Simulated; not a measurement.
in.yaml

```yaml
crystal:
  periodic: [false, false, false]
  atoms:
    - {symbol: B, position_ang: [0.000000, 0.000000, 3.494226]}
    - {symbol: Be, position_ang: [0.000000, 0.000000, -1.074774]}
    - {symbol: H, position_ang: [0.000000, 0.000000, -2.419453]}
basis:
  gaussian: {orbitals: def2-mTZVP}
magnetization: {spin_polarized: false}
hamiltonian: {xc: {name: B3LYP}}
correlation: {method: ccsdt_q, electrons: valence}
output: {forces: true}
```

```sh
$ dft run in.yaml --threads 1 --pin off --events-out ev --progress --plain --max-ram 2393MiB
```

The program prints:

```
584 factors; integrals over basis functions are off by at most 1.4e-7 eV
mean field evaluation 1: about -1083.3182 eV, gradient 1.5e1 eV
mean field evaluation 2: about -1083.3126 eV, gradient 1.5e1 eV
mean field evaluation 4: about -1079.8869 eV, gradient 2.1e1 eV
mean field evaluation 8: about -1084.3267 eV, gradient 1.2e1 eV
mean field evaluation 16: about -1085.6194 eV, gradient 1.5e-3 eV
mean field evaluation 32: about -1083.0158 eV, gradient 3.3e-7 eV
mean field evaluation 64: about -1085.6069 eV, gradient 2.9e-1 eV
mean field evaluation 96: about -1069.0463 eV, gradient 2.4e1 eV
mean field -1085.61940521 eV, -39.8957772822 hartree, gradient 3.4e-6 eV, S^2 0.000000; 7 other end points of the search recorded, 0 dependent functions left out; unrestricted orbitals would lower it
mean field evaluation 128: about -1079.6878 eV, gradient 3.8e-2 eV
unrestricted determinant -1079.67710776 eV, -39.6774018787 hartree, S^2 1.0062
1 core orbitals not correlated: weight in the atoms' cores, before any rotation towards them, 1.000 or more for the frozen orbitals, at most 0.000 for the correlated occupied ones
reference -1076.75852887 eV, -39.5701460830 hartree; 4, 4 occupied and 28, 28 virtual orbitals, 584 factors
second order -3.65889421 eV of doubles, -0.27414836 eV of singles
cycle   1  -3.72078548 eV  change   -9.3e-1 eV  update   1.4e-1
...
cycle  16  -5.55091034 eV  change   -1.6e-5 eV  update   1.1e-5
cycle  17  -5.55092468 eV  change   -1.4e-5 eV  update   5.7e-6
cycle  18  -5.55091923 eV  change    5.4e-6 eV  update   2.2e-6
cycle  19  -5.55091684 eV  change    2.4e-6 eV  update   1.1e-6
cycle  20  -5.55091794 eV  change   -1.1e-6 eV  update   6.2e-7
cycle  21  -5.55091745 eV  change    4.9e-7 eV  update   3.1e-7
cycle  22  -5.55091663 eV  change    8.2e-7 eV  update   2.6e-7
cycle  23  -5.55091689 eV  change   -2.6e-7 eV  update   1.9e-7
cycle  24  -5.55091740 eV  change   -5.0e-7 eV  update   1.5e-7
cycle  25  -5.55091737 eV  change    2.9e-8 eV  update   1.1e-7
perturbative correction -0.00841679 eV, -0.0003093114 hartree
WARN: these amplitudes may be one of several solutions (largest doubles amplitude 0.73, level shift 5.07 eV)
the calculation of the forces begins
Total energy: -1082.31786303 eV, -39.7744478451 hartree
Atom 0 at     0.000000     0.000000     3.494226 Å, force     0.000000    -0.000000    -0.108299 eV/Å
Atom 1 at     0.000000     0.000000    -1.074774 Å, force    -0.000000     0.000000     0.690115 eV/Å
Atom 2 at     0.000000     0.000000    -2.419453 Å, force     0.000000    -0.000000    -0.581816 eV/Å
Dipole moment:     0.000000     0.000000     0.028054 e Å
```

Forces (eV/Å):
```
B    0.000  0.000 -0.108
Be   0.000  0.000  0.690
H    0.000  0.000 -0.582
```

Ran on 1 thread of Intel Xeon, shared host: 26 s wall, 0.41 GiB peak host memory.
